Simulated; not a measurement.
# One shape, several levels: doublet [S2F2]+

Aim: a comparison of 6 runs (UHF/3-21G, U-wB97X/def2-SVPD, UB2PLYP/def2-SVPD, UB3LYP/def2-SVPD, UPBE-QIDH/def2-SVPD, RPA@PBE/def2-SVPD) of doublet [S2F2]+. 

The calculation is run with an electronic-structure code.

33 further runs of the same task are left out: 33 set aside as unsound or not needed.

**1. Starting point**

[S2F2]+: 4 atoms, total charge +1, spin state doublet. As SMILES of the parent species, `FS(F)=S`. The shape is that of a PBE0-D4/def2-TZVP optimisation. That shape belongs to the parent species and isn't relaxed for this state.

Bond lengths: F1–S2 1.606 Å, S2–F3 1.606 Å, S2–S4 1.859 Å. Angles: F1–S2–F3 92.0°, F1–S2–S4 107.9°, F3–S2–S4 107.9°.

**2. A single-point energy at UHF/3-21G (run 1)**

job.yaml

```yaml
crystal:
  periodic: [false, false, false]
  atoms:
    - {symbol: F, position_ang: [0.734930, 0.336790, 1.199050]}
    - {symbol: S, position_ang: [-0.480890, -0.090070, 0.240730]}
    - {symbol: F, position_ang: [0.313460, -1.382440, -0.286190]}
    - {symbol: S, position_ang: [-0.567510, 1.135710, -1.153590]}
basis:
  gaussian:
    orbitals: 3-21G.json
total_charge: 1
magnetization:
  spin_polarized: true
  initial_magnetization: 1
hamiltonian:
  xc: hf
accuracy: high
output: {orbitals: {seedname: orbitals}}
```

The basis set 3-21G is read from a file made from the Basis Set Exchange's data (not shown).

The run is started by

```sh
$ dft run job.yaml --threads 1 --pin off --max-ram 3480MiB --events-out events.jsonl --progress --plain --runs-dir runs
```

Log:

```text
Warning: RAYON_NUM_THREADS=1 ignored (pool sized by the plan → 1); use --threads N
Functional definition: HF
  name "HF"
  exchange = exact_x
  correlation = 0
915 factors; integrals over basis functions are off by at most 2.7e-9 eV
mean field evaluation 1: about -26889.3804 eV, gradient 3.7e1 eV
mean field evaluation 2: about -26889.3890 eV, gradient 3.7e1 eV
mean field evaluation 4: about -26895.4907 eV, gradient 3.1e0 eV
mean field evaluation 8: about -26895.7325 eV, gradient 3.6e-1 eV
mean field evaluation 16: about -26895.3930 eV, gradient 2.0e0 eV
mean field evaluation 32: about -26895.0990 eV, gradient 4.3e-1 eV
mean field evaluation 64: about -26895.2399 eV, gradient 8.6e-1 eV
mean field -26895.73886120 eV, -988.4001725627 hartree, gradient 5.6e-8 eV, S^2 0.758268; 2 other end points of the search recorded, 0 dependent functions left out
reference -26895.73886120 eV, -988.4001725627 hartree; 25, 24 occupied and 19, 20 virtual orbitals, 915 factors
Total energy: -26895.73886120 eV, -988.4001725627 hartree
```

It took 1 s on 1 thread of Arm Neoverse V2, shared host; peak memory 0.12 GiB.

**3. A single-point energy at U-wB97X/def2-SVPD (run 2)**

job.yaml

```yaml
crystal:
  periodic: [false, false, false]
  atoms:
    - symbol: F
      position_ang: [0.734930, 0.336790, 1.199050]
    - symbol: S
      position_ang: [-0.480890, -0.090070, 0.240730]
    - symbol: F
      position_ang: [0.313460, -1.382440, -0.286190]
    - symbol: S
      position_ang: [-0.567510, 1.135710, -1.153590]
basis:
  gaussian:
    orbitals: def2-SVPD
accuracy: high
output: {orbitals: {seedname: orbitals}}
hamiltonian:
  xc: {name: wB97X}
magnetization:
  spin_polarized: true
  initial_magnetization: 1
total_charge: 1
```

The run is started by

```sh
$ dft run job.yaml --threads 1 --pin off --max-ram 3480MiB --events-out events.jsonl --progress --plain --runs-dir runs
```

Log, cut to the lines that bear on the results:

```text
Warning: RAYON_NUM_THREADS=1 ignored (pool sized by the plan → 1); use --threads N
Functional definition: wB97X
  name "wB97X"
[...]
      + exact_x_lr(omega)
[...]
      + integral(e_c_pw_opposite_spin*poly(b97_u_opposite, 1, cos1, cos2, cos3, cos4))
1887 factors; integrals over basis functions are off by at most 3.1e-9 eV
446 factors; integrals over basis functions are off by at most 1.8e-9 eV
[...]
mean field -27080.44672539 eV, -995.1880613720 hartree, gradient 4.6e-8 eV, S^2 0.758371; 2 other end points of the search recorded, 0 dependent functions left out
reference -27080.44672153 eV, -995.1880612303 hartree; 25, 24 occupied and 75, 76 virtual orbitals, 1887 factors
Total energy: -27080.44672153 eV, -995.1880612303 hartree
```

Wall time 65 s (1 thread of Arm Neoverse V2, shared host); peak memory 0.85 GiB.

Runs 3 to 5 aren't shown in full; the table further down has their settings and results.

**4. The energy at RPA@PBE/def2-SVPD (run 6)**

in.yaml

```yaml
crystal:
  periodic: [false, false, false]
  atoms:
    - symbol: F
      position_ang: [0.734930, 0.336790, 1.199050]
    - symbol: S
      position_ang: [-0.480890, -0.090070, 0.240730]
    - symbol: F
      position_ang: [0.313460, -1.382440, -0.286190]
    - symbol: S
      position_ang: [-0.567510, 1.135710, -1.153590]
basis:
  gaussian:
    orbitals: def2-SVPD
total_charge: 1
magnetization:
  spin_polarized: true
  initial_magnetization: 1
hamiltonian:
  xc: {name: PBE}
correlation:
  method: rpa
  frozen_orbitals: {F: 1, S: 5}
accuracy: high
```

The run is started by

```sh
$ dft run in.yaml --threads 1 --pin off --max-ram 3480MiB --events-out events.jsonl --progress --plain --runs-dir runs
```

Log, cut to the lines that bear on the results:

```text
Warning: RAYON_NUM_THREADS=1 ignored (pool sized by the plan → 1); use --threads N
Functional definition: PBE
  name "PBE"
[...]
1887 factors; integrals over basis functions are off by at most 3.1e-9 eV
[...]
mean field -27068.32321715 eV, -994.7425306617 hartree, gradient 6.1e-8 eV, S^2 0.754111; 4 other end points of the search recorded, 0 dependent functions left out
12 core orbitals not correlated: weight in the atoms' cores, before any rotation towards them, 1.000 or more for the frozen orbitals, at most 0.000 for the correlated occupied ones
reference -27021.94215698 eV, -993.0380581387 hartree; 13, 12 occupied and 75, 76 virtual orbitals, 1887 factors
Total energy: -27049.57272908 eV, -994.0534629349 hartree
```

It took 19 s on 1 thread of Arm Neoverse V2, shared host; peak memory 0.39 GiB.

**5. All runs side by side**

| run | level | frozen core orbitals | energy (Eh) | HOMO energy (eV) | LUMO energy (eV) | ⟨S²⟩ | wall time |
| --- | --- | --- | --- | --- | --- | --- | --- |
| 1 | UHF/3-21G | – | -988.400173 | -19.11 | -8.63 | 0.758 | 1 s |
| 2 | U-wB97X/def2-SVPD | – | -995.188061 | -18.64 | -10.82 | 0.758 | 65 s |
| 3 | UB2PLYP/def2-SVPD | 12 | -994.832576 | -17.32 | -11.41 | 0.761 | 24 s |
| 4 | UB3LYP/def2-SVPD | – | -995.274232 | -16.01 | -13.32 | 0.756 | 14 s |
| 5 | UPBE-QIDH/def2-SVPD | 12 | -994.504833 | -18.25 | -10.65 | 0.765 | 20 s |
| 6 | RPA@PBE/def2-SVPD | 12 | -994.053463 | – | – | 0.754 | 19 s |

**6. Results**

| quantity | value |
| --- | --- |
| run 6: total energy | -994.05346 Eh |
| run 6: RPA correlation energy (valence) | -1015.4 mEh |
| run 6: ⟨S²⟩ of the reference determinant | 0.754 |

**Reading.** Totals of different functionals can't be ranked against each other. All runs together took 2.4 min, the longest 65 s.
